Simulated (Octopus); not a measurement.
**A workflow on Cl2 (chlorine)**

We compute energy and forces (PZ81 LDA), then the response to a field (PZ81 LDA) of Cl2 (chlorine). 

The calculation is run with Octopus 16.4.

22 further runs of the same task are left out: 2 that didn't finish, 20 set aside as unsound or not needed.

### Step 1. Starting point

Cl2: 2 atoms, total charge 0, spin state singlet. SMILES: `ClCl`. Geometry: relaxed at PBE0-D4/def2-TZVP.

Bond lengths: Cl1–Cl2 1.982 Å.

### Step 2. Energy and gradient at PZ81 LDA (scalar, in the pseudopotentials, hscv_lda potentials, box margin 6 angstrom, extra states 0, grid spacing 0.24 angstrom, mix field default) (run 1)

geometry.xyz

```xyz
2

Cl     0.845690    -0.281600     0.433600
Cl    -0.845690     0.281600    -0.433600
```

Started as:

```bash
$ OMP_NUM_THREADS=1 octopus > gs.log
```

The program printed:

```text
Version                : 16.4
************************** Calculation Mode **************************
Input: [CalculationMode = gs]
Input: [SpinComponents = unpolarized]
******************************* Space ********************************
Octopus will run in 3 dimension(s).
Octopus will treat the system as periodic in 0 dimension(s).
Input: [AllElectronType = no]
Input: [PseudopotentialSet = hscv_lda]
Reading Coordinates from geometry.xyz
****************************** Species *******************************
** Warning:
**   Eigenstate for l =  2 is not normalized
**   (abs(1 - norm) =     0.036523)
  Species 'Cl'
    type             : pseudopotential
    file format      : QSO
    valence charge   : 7.0
    atomic number    :  17
    form on file     : semilocal
    orbital origin   : from file
    lmax             : 2
    llocal           : 2
    projectors per l : 1
    total projectors : 2
    application form : kleinman-bylander
    orbitals         :  2
    bound orbitals   :  2
***************************** Symmetries *****************************
Symmetry elements : (i) (Cinf) (C2) 2*(sigma)
Symmetry group    : Dinfh
Input: [CurvMethod = curv_affine]
Input: [DerivativesStencil = stencil_star]
Input: [SmearingFunction = semiconducting]
Input: [SymmetrizeDensity = no]
******************************* States *******************************
Total electronic charge  =       14.000
Number of states         =        7
States block-size        =        4
************************** Parallelization ***************************
[... 59 lines left out ...]
** Warning:
[... 21 lines left out ...]
Converged eigenvectors: 0
#  State  Eigenvalue [eV]  Occupation    Error
[... 11 lines left out ...]
Converged eigenvectors: 0
#  State  Eigenvalue [eV]  Occupation    Error
[... 75 lines left out ...]
*********************** SCF CYCLE ITER #   25 ************************
 etot  = -8.18826092E+02 abs_ev   =  5.20E-04 rel_ev   =  2.86E-06
 ediff =        2.35E-05 abs_dens =  1.90E-05 rel_dens =  1.36E-06
*********************** SCF CYCLE ITER #   26 ************************
 etot  = -8.18826041E+02 abs_ev   =  2.51E-05 rel_ev   =  1.38E-07
 ediff =        1.87E-06 abs_dens =  7.09E-06 rel_dens =  5.07E-07
*********************** SCF CYCLE ITER #   27 ************************
 etot  = -8.18826061E+02 abs_ev   =  1.42E-05 rel_ev   =  7.81E-08
 ediff =        7.23E-07 abs_dens =  2.04E-06 rel_dens =  1.45E-07
*********************** SCF CYCLE ITER #   28 ************************
 etot  = -8.18826067E+02 abs_ev   =  6.95E-06 rel_ev   =  3.83E-08
 ediff =        2.36E-07 abs_dens =  1.05E-06 rel_dens =  7.51E-08
Converged eigenvectors: 0
#  State  Eigenvalue [eV]  Occupation    Error
      1      -23.966613    2.000000   ( 9.5E-08)
      2      -19.607037    2.000000   ( 8.6E-08)
      3      -12.214171    2.000000   ( 7.3E-08)
      4      -10.151868    2.000000   ( 1.8E-08)
      5      -10.137559    2.000000   ( 1.2E-08)
      6       -7.411702    2.000000   ( 4.5E-08)
      7       -7.395290    2.000000   ( 8.5E-08)
                                                                     ^
*********************** SCF CYCLE ITER #   29 ************************
 etot  = -8.18826069E+02 abs_ev   =  2.21E-07 rel_ev   =  1.22E-09
 ediff =        8.85E-08 abs_dens =  1.75E-07 rel_dens =  1.25E-08
Converged eigenvectors: 0
#  State  Eigenvalue [eV]  Occupation    Error
      1      -23.966613    2.000000   ( 2.2E-08)
      2      -19.607037    2.000000   ( 1.1E-08)
      3      -12.214171    2.000000   ( 3.1E-08)
      4      -10.151868    2.000000   ( 6.4E-09)
      5      -10.137559    2.000000   ( 6.9E-09)
      6       -7.411702    2.000000   ( 1.3E-08)
      7       -7.395290    2.000000   ( 3.4E-08)
                                                                     ^
Info: SCF converged in   29 iterations
** Warning:
**   Some of the states are not fully converged!
Info: Number of matrix-vector products:       2252
Octopus emitted 3 warnings.
```

Wall time 9.3 s (1 thread of Arm Neoverse V2, shared host); peak memory 0.083 GiB.

### Step 3. The polarisability at PZ81 LDA (scalar, in the pseudopotentials, hscv_lda potentials, box margin 6 angstrom, extra states 0, frequencies ev (0) eV, grid spacing 0.24 angstrom) (run 2)

geometry.xyz is that of step 2.

Started as:

```bash
$ OMP_NUM_THREADS=1 octopus > em_resp.log
```

The program printed:

```text
Version                : 16.4
************************** Calculation Mode **************************
Input: [CalculationMode = em_resp]
Input: [SpinComponents = unpolarized]
******************************* Space ********************************
Octopus will run in 3 dimension(s).
Octopus will treat the system as periodic in 0 dimension(s).
Input: [AllElectronType = no]
Input: [PseudopotentialSet = hscv_lda]
Reading Coordinates from geometry.xyz
****************************** Species *******************************
** Warning:
**   Eigenstate for l =  2 is not normalized
**   (abs(1 - norm) =     0.036523)
  Species 'Cl'
    type             : pseudopotential
    file format      : QSO
    valence charge   : 7.0
    atomic number    :  17
    form on file     : semilocal
    orbital origin   : from file
    lmax             : 2
    llocal           : 2
    projectors per l : 1
    total projectors : 2
    application form : kleinman-bylander
    orbitals         :  2
    bound orbitals   :  2
***************************** Symmetries *****************************
Symmetry elements : (i) (Cinf) (C2) 2*(sigma)
Symmetry group    : Dinfh
Input: [CurvMethod = curv_affine]
Input: [DerivativesStencil = stencil_star]
Input: [SmearingFunction = semiconducting]
Input: [SymmetrizeDensity = no]
******************************* States *******************************
Total electronic charge  =       14.000
Number of states         =        7
States block-size        =        4
************************** Parallelization ***************************
[... 52 lines left out ...]
** Warning:
[... 11 lines left out ...]
** Warning:
[... 9 lines left out ...]
** Warning:
[... 1 line left out ...]
** Warning:
[... 1 line left out ...]
** Warning:
[... 129 lines left out ...]
Info: SCF for response converged in   14 iterations.
[... 120 lines left out ...]
Info: SCF for response converged in   13 iterations.
[... 97 lines left out ...]
    1    2            0.251606      17        0.201413E-05
    1    3            1.457813      17        0.423488E-06
[... 4 lines of this table left out ...]
SCF Residual:     0.436082E-04 (abs),     0.311487E-05 (rel)
--------------------------------------------
LR SCF Iteration:  12
Frequency:             0.000000 Eta :             0.000000
   ik  ist                norm   iters            residual
    1    1            0.152260      24        0.307590E-07
    1    2            0.251606      24        0.901417E-06
    1    3            1.457826      24        0.641803E-07
[... 4 lines of this table left out ...]
SCF Residual:     0.202979E-04 (abs),     0.144985E-05 (rel)
--------------------------------------------
LR SCF Iteration:  13
Frequency:             0.000000 Eta :             0.000000
   ik  ist                norm   iters            residual
    1    1            0.152260       5        0.649046E-06
    1    2            0.251606       5        0.897055E-06
    1    3            1.457825       5        0.434832E-06
[... 4 lines of this table left out ...]
SCF Residual:     0.105817E-04 (abs),     0.755838E-06 (rel)
--------------------------------------------
LR SCF Iteration:  14
Frequency:             0.000000 Eta :             0.000000
   ik  ist                norm   iters            residual
    1    1            0.152260       0        0.598925E-06
    1    2            0.251606       0        0.786079E-06
    1    3            1.457825       0        0.968208E-06
[... 4 lines of this table left out ...]
SCF Residual:     0.416560E-05 (abs),     0.297543E-06 (rel)
--------------------------------------------
Info: SCF for response converged in   14 iterations.
      Total Hamiltonian applications:    1368
Info: Calculating polarizabilities.
Octopus emitted 4 warnings.
Octopus used 2 experimental features:
  Since you used one or more experimental features, results are likely
  wrong and should not  be considered as valid scientific data.  Check
  or contact the octopus developers for details.
```

It took 11 s on 1 thread of Arm Neoverse V2, shared host; peak memory 0.11 GiB.

### Step 4. Summary of results

| quantity | value |
| --- | --- |
| run 1, PZ81 LDA: total energy | -30.09130 Eh |
| run 1, PZ81 LDA: dipole moment | 0.00 D |
| run 1, PZ81 LDA: HOMO energy | -7.40 eV |
| run 1, PZ81 LDA: largest force on an atom | 0.046 eV/Å |
| run 2, PZ81 LDA: mean static polarisability | 31.9 bohr³ |
